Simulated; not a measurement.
A nudged elastic band was laid between two geometries of H3P + H4Si (9 atoms, charge 0, multiplicity 1).

Method: RKS B3LYP-D4/cc-pVDZ.

* movable images: 5
* climbing image: yes
* spring: 5.0 eV/Å²
* optimiser: quadratic models (default)
* start path: through a guess of the saddle point
* force threshold: 0.03 eV/Å
* iteration limit: 60
* end points: relaxed

First end point:

```xyz
9
Properties=species:S:1:pos:R:3
Si 0.574 -0.033 -0.235
H 0.996 -0.040 1.199
H 1.760 0.246 -1.102
H -0.458 1.028 -0.443
H -0.003 -1.365 -0.589
P -3.110 0.254 1.445
H -2.865 -0.750 0.449
H -3.847 -0.647 2.285
H -1.871 -0.006 2.123
```

Last end point:

```xyz
9
Properties=species:S:1:pos:R:3
Si -0.577 -0.151 -0.618
H 0.378 0.168 3.196
H 0.697 0.025 0.143
H -0.668 0.910 -1.669
H -0.570 -1.493 -1.280
P -2.325 0.144 0.831
H -3.307 -0.320 -0.108
H -2.169 -1.145 1.441
H -0.282 0.550 3.197
```

(1) What changes between the two ends?

(2) Give the energies along the band, and the barrier.

(3) What is the geometry of the highest image?

Answers

(1) Bonds broken: Si1–H2, P6–H9. Bonds formed: Si1–P6, H2–H9. H3P + H4Si becomes H2 + H5PSi.

(2) The run converged. The highest image is number 3 of 0 to 6, 68.9 kcal/mol above the first end and 66.8 kcal/mol above the last; the last end lies 2.1 kcal/mol above the first. A structure lower than the first end lies on the path between it and the top, so the climb from that side starts below the end, which may itself be a saddle point or a shallow side well. Neighbouring images differ by up to 2.9 eV, so the band resolves the path poorly. A vibrational analysis at the climbing image gives one clearly imaginary mode, 1573i cm⁻¹: a first-order saddle point. The orbitals stay closed-shell, which can raise the energy where a bond breaks towards radicals; this wasn't checked here.

```json
{"image": "0", "path coordinate (Å)": "0.00", "energy (kcal/mol)": "0.0", "Si1–H2 (Å)": "1.49", "P6–H9 (Å)": "1.44", "Si1–P6 (Å)": "4.06"}
{"image": "1", "path coordinate (Å)": "1.97", "energy (kcal/mol)": "-0.1", "Si1–H2 (Å)": "1.49", "P6–H9 (Å)": "1.43", "Si1–P6 (Å)": "3.88"}
{"image": "2", "path coordinate (Å)": "3.94", "energy (kcal/mol)": "1.0", "Si1–H2 (Å)": "1.49", "P6–H9 (Å)": "1.43", "Si1–P6 (Å)": "3.72"}
{"image": "3", "path coordinate (Å)": "5.91", "energy (kcal/mol)": "68.9", "Si1–H2 (Å)": "1.77", "P6–H9 (Å)": "1.89", "Si1–P6 (Å)": "2.70"}
{"image": "4", "path coordinate (Å)": "8.62", "energy (kcal/mol)": "2.5", "Si1–H2 (Å)": "3.75", "P6–H9 (Å)": "3.48", "Si1–P6 (Å)": "2.29"}
{"image": "5", "path coordinate (Å)": "11.32", "energy (kcal/mol)": "2.2", "Si1–H2 (Å)": "3.42", "P6–H9 (Å)": "3.98", "Si1–P6 (Å)": "2.29"}
{"image": "6", "path coordinate (Å)": "14.03", "energy (kcal/mol)": "2.1", "Si1–H2 (Å)": "3.95", "P6–H9 (Å)": "3.15", "Si1–P6 (Å)": "2.29"}
```

(3) 
```xyz
9
Properties=species:S:1:pos:R:3
Si -0.129 0.117 -0.061
H 0.046 -0.958 1.333
H 1.266 0.557 0.311
H -0.760 1.398 -0.546
H -0.126 -0.966 -1.074
P -2.704 -0.231 0.666
H -2.804 -1.322 1.602
H -2.668 0.762 1.704
H -0.945 -0.669 1.198
```

Run time: 6.8 min on 1 thread of Intel(R) Xeon(R) Platinum 8488C (Sapphire Rapids), on a shared host, peak memory 0.15 GiB.
